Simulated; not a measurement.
Input file:

```yaml
crystal:
  periodic: [false, false, false]
  atoms:
    - {symbol: B, position_ang: [0.000000, 0.050359, 0.739783]}
    - {symbol: C, position_ang: [0.000000, -0.101482, -0.748988]}
    - {symbol: H, position_ang: [0.000000, 1.148901, 1.227395]}
    - {symbol: H, position_ang: [0.000000, -0.908685, 1.455152]}
    - {symbol: H, position_ang: [0.000000, 0.428910, -1.692336]}
basis:
  gaussian: {orbitals: cc-pVDZ}
total_charge: 1
magnetization: {spin_polarized: false, initial_magnetization: 3}
correlation: {method: mp2, electrons: all}
scf: {lower_state_search: off}
output: {forces: true}
```

```sh
$ dft run in.yaml --threads 1 --pin off --events-out ev --progress --plain --max-ram 2393MiB
```

Output:

```
these checks for a lower state are left out or cut short: starts, cluster_reference, orbital_swaps, neighbouring_geometries, increment
394 factors; integrals over basis functions are off by at most 7.8e-4 eV
mean field evaluation 1: about -1733.0633 eV, gradient 1.8e1 eV
mean field evaluation 2: about -1733.0643 eV, gradient 1.8e1 eV
mean field evaluation 4: about -1734.5907 eV, gradient 2.9e0 eV
mean field evaluation 8: about -1734.6767 eV, gradient 2.1e-1 eV
mean field -1734.67977308 eV, -63.7483058526 hartree, gradient 1.2e-6 eV, S^2 3.750000; 0 other end points of the search recorded, 0 dependent functions left out
reference -1734.67977308 eV, -63.7483058526 hartree; 8, 5 occupied and 35, 38 virtual orbitals, 394 factors
second order -4.14044062 eV of doubles, -0.12455240 eV of singles
the calculation of the forces begins
mean field evaluation 16: about -1734.6791 eV, gradient 1.6e-2 eV
Total energy: -1738.94476610 eV, -63.9050414552 hartree
Atom 0 at     0.000000     0.050359     0.739783 Å, force    -0.000000     3.114905    -4.901408 eV/Å
Atom 1 at     0.000000    -0.101482    -0.748988 Å, force     0.000000    -1.778580     0.114251 eV/Å
Atom 2 at     0.000000     1.148901     1.227395 Å, force    -0.000000     0.219906     2.357402 eV/Å
Atom 3 at     0.000000    -0.908685     1.455152 Å, force     0.000000    -2.120813     2.711813 eV/Å
Atom 4 at     0.000000     0.428910    -1.692336 Å, force    -0.000000     0.564582    -0.282058 eV/Å
Dipole moment:    -0.000000    -0.024671     0.407337 e Å
Checks for a lower state left out: starts, cluster_reference, orbital_swaps, neighbouring_geometries, increment
```

Forces (eV/Å):
```
B    0.000  3.115 -4.901
C    0.000 -1.779  0.114
H    0.000  0.220  2.357
H    0.000 -2.121  2.712
H    0.000  0.565 -0.282
```

Ran on 1 thread of Arm Neoverse V1, shared host: 0.42 s wall, 0.19 GiB peak host memory.
